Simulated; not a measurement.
**GaS (P6₃/mmc, No. 194): properties by level of theory**

| level (code) | equilibrium lattice constant a (Å) | lattice parameter c (Å) | formation enthalpy (eV/atom) |
|---|---|---|---|
| LDA | 3.536 | 15.239 | -0.671 |
| PBE | 3.630 | 17.779 | -0.660 |
| PBE-D3(BJ) | 3.590 | 15.447 | -0.673 |
| PBE-D4 | 3.582 | 15.286 | -0.666 |
| rVV10 | 3.651 | 15.548 | -0.679 |

Caveats: LDA has no dispersion term either, though it tends to give short spacings of layers, chains or molecules (LDA); the cell comes from a level without a dispersion term, which matters for the spacing of layers, chains or molecules (PBE). The program's density-functional and Hartree–Fock values are scalar-relativistic unless marked +SOC, with PAW data made under PBE.

Static lattice: no zero-point or thermal effects.

The program is a first-principles code.
